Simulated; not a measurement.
`OC1=CC=N1`. Total charge 0; spin multiplicity 1.

```xyz
8

O     1.7622    0.4381    0.5848
C     0.5631    0.1564    0.1569
C    -0.2177    0.3914   -0.9097
C    -1.1773   -0.4450   -0.1044
N    -0.4369   -0.6777    0.9268
H     1.8733    0.0252    1.4516
H    -0.1705    0.9102   -1.8504
H    -2.1961   -0.7986   -0.2556
```

Problem. What are the harmonic wavenumbers in cm⁻¹ at PBE0-D4/def2-TZVP (finite differences of forces, unscaled)? (An estimate is asked.)

Solution. The program gave: 223, 399, 481, 581, 678, 735, 834, 951, 977, 1123, 1208, 1264, 1339, 1566, 1755, 3160, 3304, 3802.

Problem. Is this a minimum?

Solution. Yes, all 18 modes are real.

Problem. Give the ideal-gas thermochemistry at 298.15 K and 1 bar (rigid rotor, harmonic oscillator; point group Cs, symmetry number 1).

Solution. Zero-point energy 145.8 kJ/mol; H(298) − E = 160.2 kJ/mol; entropy 285.9 J/(mol·K), of which translation 161.7, rotation 102.3, vibration 22.0; G(298) − E = 74.9 kJ/mol.

Problem. And at 400, 500, 600, 800 and 1000 K?

Solution. 
| T (K) | H − E (kJ/mol) | S (J/mol/K) | G − E (kJ/mol) |
| --- | --- | --- | --- |
| 400 | 168.6 | 310.0 | 44.6 |
| 500 | 178.4 | 331.8 | 12.5 |
| 600 | 189.5 | 352.0 | -21.8 |
| 800 | 214.4 | 387.8 | -95.8 |
| 1000 | 242.0 | 418.5 | -176.5 |

Wall times of runs on this molecule (8 atoms): PBE0-D4/def2-TZVP relaxation, 29 s; PBE0-D4/def2-TZVP vibrational analysis, 1.9 min. They ran on 2 threads of Arm Neoverse V1. The hosts were shared, and the program was a development build.
